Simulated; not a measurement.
# singlet [HO2]−: levels of theory compared

We compute a comparison of 6 runs (B2PLYP/STO-3G, B3LYP/STO-3G, PBE0/STO-3G, SVWN5/STO-3G, r2SCAN/STO-3G, r2SCAN0/STO-3G) of singlet [HO2]−. 

The results are computed with an electronic-structure code.

51 further runs of the same task are left out: 16 that didn't finish, 35 set aside as unsound or not needed.

## Step 1: Starting point

[HO2]−: 3 atoms, total charge -1, spin state singlet. SMILES of the parent species: `[O]O`. The coordinates come from a GFN2-xTB relaxation. That shape belongs to the parent species and isn't relaxed for this state.

Bond lengths: O1–O2 1.302 Å, O2–H3 0.983 Å. Angles: O1–O2–H3 108.4°.

## Step 2: The energy at B2PLYP/STO-3G (run 1)

The input, run.yaml:

```yaml
crystal:
  periodic: [false, false, false]
  atoms:
    - {symbol: O, position_ang: [-0.366460, 0.947510, -0.094170]}
    - {symbol: O, position_ang: [-0.239810, -0.346560, -0.168450]}
    - {symbol: H, position_ang: [0.606270, -0.600950, 0.262620]}
basis:
  gaussian: {orbitals: STO-3G}
total_charge: -1
hamiltonian: {xc: {name: B2PLYP}}
correlation: {frozen_orbitals: {H: 0, O: 1}}
accuracy: high
```

On the command line:

```
dft run run.yaml --threads 1 --pin off --max-ram 2610MiB --events-out events.jsonl --progress --plain --runs-dir runs
```

The program printed:

```text
Warning: RAYON_NUM_THREADS=1 ignored (pool sized by the plan → 1); use --threads N
Functional definition: B2PLYP
  name "B2PLYP"
  parameter a = 0.53
  parameter c = 0.27
  exchange = (1 - a)*b88_x + a*exact_x
  correlation = (1 - c)*lyp_c + c*(mp2_os + mp2_ss)
168 factors; integrals over basis functions are off by at most 3.9e-8 eV
mean field evaluation 1: about -4035.2938 eV, gradient 2.2e1 eV
mean field evaluation 2: about -4035.3550 eV, gradient 2.2e1 eV
mean field evaluation 4: about -4037.0213 eV, gradient 9.6e-1 eV
mean field evaluation 8: about -4037.0241 eV, gradient 2.5e-3 eV
mean field evaluation 16: about -4037.0241 eV, gradient 1.9e-8 eV
mean field -4037.02405242 eV, -148.3578975331 hartree, gradient 1.9e-8 eV, S^2 0.000000; 0 other end points of the search recorded, 0 dependent functions left out
2 core orbitals not correlated: weight in the atoms' cores, before any rotation towards them, 1.000 or more for the frozen orbitals, at most 0.000 for the correlated occupied ones
reference -4037.02406296 eV, -148.3578979207 hartree; 7, 7 occupied and 2, 2 virtual orbitals, 168 factors
second order -1.67663755 eV of doubles, -0.00000000 eV of singles
Total energy: -4037.47675510 eV, -148.3745340499 hartree
```

It took 0.48 s on 1 thread of Arm Neoverse V2, shared host.

## Step 3: The energy at B3LYP/STO-3G (run 2)

The input, in.yaml:

```yaml
crystal:
  periodic: [false, false, false]
  atoms:
    - {symbol: O, position_ang: [-0.366460, 0.947510, -0.094170]}
    - {symbol: O, position_ang: [-0.239810, -0.346560, -0.168450]}
    - {symbol: H, position_ang: [0.606270, -0.600950, 0.262620]}
basis:
  gaussian:
    orbitals: STO-3G
total_charge: -1
accuracy: high
hamiltonian:
  xc: {name: B3LYP}
```

On the command line:

```
dft run in.yaml --threads 1 --pin off --max-ram 2610MiB --events-out events.jsonl --progress --plain --runs-dir runs
```

The program printed:

```text
Warning: RAYON_NUM_THREADS=1 ignored (pool sized by the plan → 1); use --threads N
Functional definition: B3LYP
  name "B3LYP"
  parameter a0 = 0.2
  parameter ax = 0.72
  parameter ac = 0.81
  exchange = (1 - a0 - ax)*slater_x + ax*b88_x + a0*exact_x
  correlation = (1 - ac)*vwn_rpa_c + ac*lyp_c
168 factors; integrals over basis functions are off by at most 3.9e-8 eV
mean field evaluation 1: about -4040.9008 eV, gradient 2.4e1 eV
mean field evaluation 2: about -4039.9497 eV, gradient 2.9e1 eV
mean field evaluation 4: about -4042.7231 eV, gradient 5.5e-1 eV
mean field evaluation 8: about -4042.7393 eV, gradient 1.1e-3 eV
mean field -4042.73933610 eV, -148.5679303347 hartree, gradient 9.1e-8 eV, S^2 0.000000; 0 other end points of the search recorded, 0 dependent functions left out
reference -4042.73935245 eV, -148.5679309354 hartree; 9, 9 occupied and 2, 2 virtual orbitals, 168 factors
Total energy: -4042.73935245 eV, -148.5679309354 hartree
```

Wall time 0.4 s (1 thread of Arm Neoverse V2, shared host).

Runs 3 to 5 aren't shown in full; the table further down has their settings and results.

## Step 4: A single-point energy at r2SCAN0/STO-3G (run 6)

The input, molecule.yaml:

```yaml
crystal:
  periodic: [false, false, false]
  atoms:
    - {symbol: O, position_ang: [-0.366460, 0.947510, -0.094170]}
    - {symbol: O, position_ang: [-0.239810, -0.346560, -0.168450]}
    - {symbol: H, position_ang: [0.606270, -0.600950, 0.262620]}
basis:
  gaussian: {orbitals: STO-3G}
total_charge: -1
hamiltonian: {xc: {name: r2SCAN0}}
accuracy: high
```

On the command line:

```
dft run molecule.yaml --threads 1 --pin off --max-ram 2610MiB --events-out events.jsonl --progress --plain --runs-dir runs
```

The program printed:

```text
Warning: RAYON_NUM_THREADS=1 ignored (pool sized by the plan → 1); use --threads N
Functional definition: r2SCAN0
  name "r2SCAN0"
  parameter a = 0.25
  parameter k0 = 0.174
  parameter k1 = 0.065
  parameter a1 = 4.9479
  exchange = (1 - a)*r2scan_x(k0 = k0, k1 = k1, a1 = a1) + a*exact_x
  correlation = r2scan_c
168 factors; integrals over basis functions are off by at most 3.9e-8 eV
mean field evaluation 1: about -4039.7943 eV, gradient 2.3e1 eV
mean field evaluation 2: about -4040.1911 eV, gradient 2.0e1 eV
mean field evaluation 4: about -4041.4589 eV, gradient 1.4e-1 eV
mean field evaluation 8: about -4041.4732 eV, gradient 1.2e-3 eV
mean field evaluation 16: about -4041.4732 eV, gradient 4.0e-8 eV
mean field -4041.47321752 eV, -148.5214013347 hartree, gradient 4.0e-8 eV, S^2 0.000000; 0 other end points of the search recorded, 0 dependent functions left out
reference -4041.47321768 eV, -148.5214013406 hartree; 9, 9 occupied and 2, 2 virtual orbitals, 168 factors
Total energy: -4041.47321768 eV, -148.5214013406 hartree
```

Wall time 0.99 s (1 thread of Arm Neoverse V2, shared host); peak memory 0.097 GiB.

## Step 5: The series

```tsv
run	level	frozen core orbitals	energy (Eh)	wall time
1	B2PLYP/STO-3G	2	-148.374534	0.48 s
2	B3LYP/STO-3G	–	-148.567931	0.4 s
3	PBE0/STO-3G	–	-148.442897	0.38 s
4	SVWN5/STO-3G	–	-147.455363	0.28 s
5	r2SCAN/STO-3G	–	-148.524329	0.99 s
6	r2SCAN0/STO-3G	–	-148.521401	0.99 s
```

## Step 6: Results

| quantity | value |
| --- | --- |
| run 6: total energy | -148.52140 Eh |

What this shows: Totals of different functionals can't be ranked against each other. In runs 1, 2, 3, 4, 5, 6 the basis is minimal, so the values are rough. All runs together took 3.5 s, the longest 0.99 s.
